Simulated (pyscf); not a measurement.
O=Si: (SMILES O=[Si]) [singlet] + NH₃ (SMILES N) → HN=Si=O (SMILES N=[Si]=O) + H₂ (SMILES [H][H]), a concerted two-bond exchange (singlet surface; H–N, H–N broken, N–Si, H–H formed). PySCF, gas phase, ωB97X-D3(BJ)/def2-SVP geometries. Energies in kJ/mol from the separated reactants.

Small-basis levels: PySCF, no dispersion term, spherical d functions. AM1 to PM7: differences of heats of formation from MOPAC, which are fitted to 298 K values and so differ in kind from electronic energies by zero-point and thermal terms. GFN2-xTB: tblite. Cost: rough CPU time at the saddle relative to B3LYP/6-31G*, from one job on a shared machine.

```csv
level,barrier,reaction energy,cost
SVWN5/6-31G*,255.7,+166.6,0.9
BP86/6-31G*,293.6,+172.1,1
PBE/6-31G*,288.8,+172.5,2
B3LYP/STO-3G,377.2,+300.4,0.7
PBE/def2-SVP,277.7,+169.0,1
GFN2-xTB,[?],-9.0,–
AM1,242.8,-70.8,–
PM3,172.4,+8.6,–
PM7,228.6,-219.6,–
ωB97M-D3(BJ)/def2-TZVP,[?],+174.5,–
```

Some entries are withheld; supply them.


- GFN2-xTB, barrier: 200.7
- ωB97M-D3(BJ)/def2-TZVP, barrier: 373.8

Against the last row the barrier runs from -201.4 (PM3) to +3.4 kJ/mol (B3LYP/STO-3G). ωB97M-D3(BJ)/def2-TZVP has limits of its own. On the reactant side the descent ends in a bound adduct, 48.4 kJ/mol under the separated species and 421.8 kJ/mol under the saddle at ωB97X-D3(BJ)/def2-TZVP. The same reactants have a lower exit, to H₂N–Si:–OH [singlet] (barrier +28.3 kJ/mol at ωB97M-D3(BJ)/def2-TZVP, against +373.8 kJ/mol here). This is the saddle that the search found; another between the same sides may lie lower. One closed-shell reference is unstable to symmetry breaking; treat the single-reference values with care.
